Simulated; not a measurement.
in.yaml

```yaml
crystal:
  periodic: [false, false, false]
  atoms:
    - {symbol: Al, position_ang: [0.000000, 0.029538, 0.625899]}
    - {symbol: C, position_ang: [0.000000, -0.129052, -1.217778]}
    - {symbol: H, position_ang: [0.000000, 0.747077, -2.243546]}
basis:
  gaussian: {orbitals: "6-31G*"}
correlation: {method: fic_mrcisd_q, electrons: outside_noble_gas, active_space: {window: {electrons: 2, orbitals: 200}}}
accuracy: high
scf: {lower_state_search: light}
```

```sh
$ dft run in.yaml --threads 1 --pin off --events-out ev --progress --plain --max-ram 2393MiB
```

(1) What does the program do with this input?

## Answers

(1) Stopped by an error. The input was made wrong on purpose (impossible active window), so the run isn't a sound calculation of what was asked.
```
671 factors; integrals over basis functions are off by at most 3.3e-9 eV
mean field evaluation 1: about -7620.2181 eV, gradient 2.1e1 eV
mean field evaluation 2: about -7620.2226 eV, gradient 2.1e1 eV
mean field evaluation 4: about -7622.4207 eV, gradient 3.2e0 eV
mean field evaluation 8: about -7622.7203 eV, gradient 2.7e-1 eV
mean field evaluation 16: about -7622.7220 eV, gradient 1.9e-8 eV
mean field evaluation 32: about -7622.8809 eV, gradient 1.2e-8 eV
mean field evaluation 64: about -7621.4977 eV, gradient 1.4e1 eV
mean field evaluation 96: about -7622.8373 eV, gradient 2.4e-1 eV
mean field evaluation 128: about -7622.7220 eV, gradient 2.9e-8 eV
mean field -7622.88085646 eV, -280.1357045006 hartree, gradient 8.3e-9 eV, S^2 0.000000; 9 other end points of the search recorded, 0 dependent functions left out; unrestricted orbitals would lower it
reference -7622.88085646 eV, -280.1357045006 hartree; 10, 10 occupied and 26, 26 virtual orbitals, 671 factors
Error: 2 electrons in 200 orbitals form no window around the highest filled level of the reference
```

Timing: the calculation behind this (3 atoms in its input) lasted 1 s of wall time on one thread of Intel Xeon Platinum 8259CL. The host was shared, and the program was a development build.
